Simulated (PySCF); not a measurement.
malononitrile: bond dissociation enthalpies at several levels

Structure: `N#CCC#N` (C3H2N2). Numbering: `[N:1]#[C:2][CH2:3][C:4]#[N:5]`

All levels share the PBE0-D3(BJ)/def2-SVP structures and the PBE0-D3(BJ)/def2-SVP thermal terms; only the single-point energies (PySCF) change. Values are bond dissociation enthalpies (298 K, kJ/mol).

| level | C3–H |
| --- | --- |
| B3LYP-D3(BJ)/def2-TZVP | 346 |
| M06/def2-TZVP | 350 |

The spread: 4 kJ/mol, from 346 to 350.

Note: radicals beside a multiple bond are drawn in one resonance form, and their spin spreads.

---

n-butane: bond dissociation enthalpies at several levels

Structure: `CCCC` (C4H10). Non-hydrogen atoms are numbered in `[CH3:1][CH2:2][CH2:3][CH3:4]`.

All levels share the GFN2-xTB structures and the GFN2-xTB thermal terms; only the single-point energies (PySCF) change. Values are bond dissociation enthalpies (298 K, kJ/mol).

| level | C2–C3 | C1–C2 | C2–H | C1–H | abs. error |
| --- | --- | --- | --- | --- | --- |
| B3LYP-D3(BJ)/def2-TZVP | 340 | 354 | 398 | 413 | 25.5 |
| LDA/6-31G (grid 4) | 433 | 456 | 442 | 463 | 67.1 |
| ATcT 1.112 | 366 | n/a | n/a | n/a |  |

The widest spread is that of C1–C2: 102 kJ/mol, from 354 to 456.

Known limits: the order of C2–C3 and C1–C2, of C2–H and C1–H is undecided: the gaps lie inside the method's error (some 20 kJ/mol, one structure a species).

---

Level of theory and bond dissociation enthalpies: isopropylamine

Structure: `CC(C)N` (C3H9N). Atom numbers as in the mapped SMILES `[CH3:1][CH:2]([CH3:3])[NH2:4]`.

All levels share the PBE0-D3(BJ)/def2-SVP structures and the GFN2-xTB thermal terms; only the single-point energies (PySCF) change. Values are bond dissociation enthalpies (298 K, kJ/mol).

| level | C1–C2 | C2–N4 | C2–H | N4–H |
| --- | --- | --- | --- | --- |
| TPSS-D3(BJ)/aug-cc-pVDZ (grid 3) | 315 | 327 | 361 | 398 |
| ωB97X-D3(BJ)/def2-TZVP | 343 | 355 | 371 | 409 |

The widest spread is that of C2–N4: 28 kJ/mol, from 327 to 355.

Note: in free energy C1–C2 and C2–N4 (by 8.6 kJ/mol) differ by less than the method's error (some 10 kJ/mol), so that order is undecided.

Cost: 6 timed runs behind this (inputs of 7 to 14 atoms) took 18 s to 4.7 min of wall time each (median 99 s), on one thread of Arm Neoverse V1 or Intel Xeon at 2.7 GHz. The hosts were shared with other jobs.
